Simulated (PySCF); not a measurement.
Which method gave which barrier?

Saddle point of CH₅NO₂S, closed shell (CH₃NOS ([NH][C]([OH])[SH]) + H₂O → CH₃NOS ([NH2][C]([O])[SH]) + H₂O; bonds formed: H1–O7, N5–H6; bonds broken: H1–O2, H6–O7), PBE0-D4/def2-TZVP structure:

```
10
angstrom
H -1.2608 0.2941 0.3390
O -0.2955 0.4226 1.0533
C 0.6810 0.1020 0.2957
S 2.3100 0.1734 0.9739
N 0.4932 -0.2689 -0.9363
H -0.8292 -0.1997 -1.1152
O -1.8785 0.0741 -0.6909
H 1.9006 0.6053 2.1759
H 1.3081 -0.4933 -1.4844
H -2.4288 -0.7096 -0.6111
```

PySCF 2.14 with density fitting (its default auxiliary sets; JK sets also for MP2 and CCSD(T)); basis: def2-TZVPP, with def2-QZVPP for the basis limit; cores frozen in the correlated methods. B3LYP uses VWN-RPA correlation. Extrapolation: Hartree–Fock as exp(−7.88 √X), correlation as X^−2.97. Four methods, as single points on the PBE0-D4 structures, gave these electronic barriers from the start structure: 0.210, 0.407, 0.559, 0.916 eV.

Question: The methods were, in alphabetical order, B3LYP-D4, BHLYP-D4, HF, PBE-D4. Which gave which? (A judgement: the text doesn't fix the answer.)

Answer: The calculation gives: PBE-D4 0.210; B3LYP-D4 0.407; BHLYP-D4 0.559; HF 0.916 eV. For comparison, CCSD(T) at an estimated basis limit (MP2 extrapolated from triple and quadruple zeta, plus CCSD(T) − MP2 in triple zeta) gives 0.499 eV.

The T1 diagnostic stays at or below 0.015.

Labels in which every atom is bracketed show which atoms are joined, not bond orders.

For scale, one of the runs: CCSD(T)/def2-TZVPP, 236 basis functions, launched by `OMP_NUM_THREADS=4 python run.py`. Hardware: 4 CPU threads of an Arm Neoverse V2, shared host. Wall time 20 min; peak host memory 5.2 GiB.
